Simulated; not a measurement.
in.yaml

```yaml
crystal:
  periodic: [false, false, false]
  atoms:
    - {symbol: Al, position_ang: [0.000000, 0.000000, 0.253900]}
    - {symbol: Ga, position_ang: [0.000000, 0.000000, -2.089700]}
    - {symbol: H, position_ang: [0.000000, 0.000000, 1.835800]}
basis:
  gaussian: {orbitals: 6-31G}
magnetization: {spin_polarized: false, initial_magnetization: 1}
correlation: {method: sc_nevpt2, electrons: outside_noble_gas, active_space: {window: {electrons: 1, orbitals: 2}, states: [{multiplicity: 2, weights: [1, 1, 1, 0.5]}], root: 2}}
output: {forces: true}
```

```sh
$ dft run in.yaml --threads 1 --pin off --events-out ev --progress --plain --max-ram 2393MiB
```

The program prints:

```
722 factors; integrals over basis functions are off by at most 9.8e-8 eV
mean field evaluation 1: about -58920.7735 eV, gradient 6.8e0 eV
mean field evaluation 2: about -58920.7961 eV, gradient 6.9e0 eV
mean field evaluation 4: about -58921.2617 eV, gradient 1.3e0 eV
mean field evaluation 8: about -58921.2844 eV, gradient 2.8e-1 eV
mean field evaluation 16: about -58919.3655 eV, gradient 7.3e0 eV
mean field evaluation 32: about -58919.9871 eV, gradient 9.3e-5 eV
mean field evaluation 64: about -58921.2883 eV, gradient 9.1e-7 eV
mean field -58921.28833633 eV, -2165.3174080766 hartree, gradient 9.1e-7 eV, S^2 0.750000; 7 other end points of the search recorded, 0 dependent functions left out
reference -58921.28833633 eV, -2165.3174080766 hartree; 23, 22 occupied and 21, 22 virtual orbitals, 722 factors
Error: 4 states are sought, and the space of determinants holds 2 states of this symmetry and spin
```

The run gave no result to rely on (stopped by an error).

Ran on 1 thread of Arm Neoverse V2, shared host: 1.1 s wall, 0.23 GiB peak host memory.
